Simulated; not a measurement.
The input, for the program:

```yaml
crystal:
  periodic: [false, false, false]
  atoms:
    - {symbol: Si, position_ang: [0.000000, 0.000000, 0.000000]}
    - {symbol: B, position_ang: [0.000000, 0.000000, 1.919159]}
basis:
  gaussian: {orbitals: "6-31++G**"}
magnetization: {spin_polarized: true, initial_magnetization: 1}
hamiltonian: {xc: {name: B3LYP}}
correlation: {method: ccsdt_q_b, electrons: outside_noble_gas}
output: {forces: true}
```

```sh
$ dft run in.yaml --threads 1 --pin off --events-out ev --progress --plain --max-ram 2393MiB
```

Log:

```
620 factors; integrals over basis functions are off by at most 1.5e-7 eV
mean field evaluation 1: about -8546.0203 eV, gradient 1.3e1 eV
mean field evaluation 2: about -8546.0732 eV, gradient 1.3e1 eV
mean field evaluation 4: about -8546.1907 eV, gradient 1.2e1 eV
mean field evaluation 8: about -8547.4262 eV, gradient 2.3e-1 eV
mean field evaluation 16: about -8547.4283 eV, gradient 1.2e-2 eV
mean field evaluation 32: about -8548.1335 eV, gradient 1.2e-1 eV
mean field evaluation 64: about -8548.0510 eV, gradient 8.7e-2 eV
mean field evaluation 96: about -8548.1356 eV, gradient 3.1e-1 eV
mean field evaluation 128: about -8548.0895 eV, gradient 2.4e-1 eV
mean field evaluation 160: about -8547.4563 eV, gradient 1.3e0 eV
mean field -8548.13947103 eV, -314.1383314234 hartree, gradient 1.1e-6 eV, S^2 1.765578; 11 other end points of the search recorded, 0 dependent functions left out
6 core orbitals not correlated: weight in the atoms' cores, before any rotation towards them, 1.000 or more for the frozen orbitals, at most 0.000 for the correlated occupied ones
reference -8528.33075618 eV, -313.4103745796 hartree; 4, 3 occupied and 32, 33 virtual orbitals, 620 factors
second order -3.05170878 eV of doubles, -0.20113186 eV of singles
...
cycle  33  -4.55228712 eV  change    7.0e-8 eV  update   1.7e-7
cycle  34  -4.55228713 eV  change   -1.4e-8 eV  update   1.5e-7
cycle  35  -4.55228711 eV  change    1.9e-8 eV  update   1.2e-7
cycle  36  -4.55228711 eV  change   -2.9e-9 eV  update   1.4e-7
cycle   1  -4.55228710 eV  update   1.3e-7
cycle   2  -4.55228711 eV  change   -1.1e-8 eV  update   7.1e-8
cycle   3  -4.55228708 eV  change    2.3e-8 eV  update   5.7e-8
cycle   4  -4.55228706 eV  change    2.6e-8 eV  update   4.6e-8
cycle   5  -4.55228700 eV  change    6.0e-8 eV  update   3.9e-8
cycle   6  -4.55228690 eV  change    9.4e-8 eV  update   3.2e-8
perturbative correction -0.19612002 eV, -0.0072072779 hartree
WARN: in the space of 8 natural orbitals, full CI finds another state of this spin 0.242 eV below this run's state, or below the method's energy where it doesn't find this run's state
WARN: the results are in doubt because among natural orbitals full CI differs from the method by +1.136 eV
the calculation of the forces begins
Total energy: -8533.07916311 eV, -313.5848753155 hartree
Atom 0 at     0.000000     0.000000     0.000000 Å, force    -0.000000     0.000000    -0.052937 eV/Å
Atom 1 at     0.000000     0.000000     1.919159 Å, force     0.000000    -0.000000     0.052937 eV/Å
Dipole moment:    -0.000000    -0.000000    -0.152816 e Å
In doubt: among natural orbitals full CI differs from the method by +1.136 eV
```

Forces (eV/Å):
```
Si   0.000  0.000 -0.053
B    0.000  0.000  0.053
```

Ran on 1 thread of Arm Neoverse V1, shared host: 2 min wall, 0.87 GiB peak host memory.
